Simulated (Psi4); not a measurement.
C₅H₄N (SMILES [c-]1ccncc1), charge -1, singlet, geometry from GFN2-xTB (a gas-phase anion, which may not be bound at this level). Base run: TPSS/6-31G* run with Psi4.

Geometry (Å):
```xyz
10

N     -0.0026     0.0002     1.3840
C      0.0029    -0.0002    -1.5400
C      0.0144     1.1244     0.6635
C     -0.0169    -1.1242     0.6637
C     -0.0148    -1.1599    -0.7130
C      0.0175     1.1597    -0.7132
H      0.0261     2.0430     1.2651
H     -0.0308    -2.0427     1.2655
H     -0.0277    -2.1469    -1.1924
H      0.0321     2.1466    -1.1928
```
Charge -1, spin multiplicity 1.
All else is at Psi4's defaults (density fitting, Cartesian functions).
Base energy -247.66707 Eh.

Each row names what was changed in the base input (with any setting that the change needs).

| change | ΔE vs base (kcal/mol) | <S^2> | SCF cycles | outcome |
|---|---|---|---|---|
| base | 0.000 | 0.000 | 10 | converged |
| charge = 0; multiplicity = 2 | 23.23 | 0.759 | 11 | converged |
| charge = -1; multiplicity = 3 | … | … | 11 | converged |
| charge = -2; multiplicity = 2 | 179.1 | 0.760 | 13 | converged |
| charge = -1; multiplicity = 5 | … | … | 12 | converged |
| charge = 1; multiplicity = 1 | 238.6 | 0.000 | 12 | converged |
| reference = unrestricted | 0.000 | 0.000 | 10 | converged |
| charge = 0; multiplicity = 4 | - | - | - | cut at the time limit |

Q: Some entries are withheld; supply them.

A: 
- charge = -1; multiplicity = 3, ΔE vs base (kcal/mol): 52.82
- charge = -1; multiplicity = 3, <S^2>: 2.011
- charge = -1; multiplicity = 5, ΔE vs base (kcal/mol): 155.1
- charge = -1; multiplicity = 5, <S^2>: 6.010

Open shells are given as the SCF converged; they aren't shown to be the lowest states, and a large step between rows can be another state.

All states are at the same geometry, so the differences are vertical. Another spin state of an ion may lie lower. Anions depend strongly on diffuse functions, and one that lies above the neutral species isn't bound at this level. A row whose <S^2> is well above S(S+1) is a mixture of spin states.
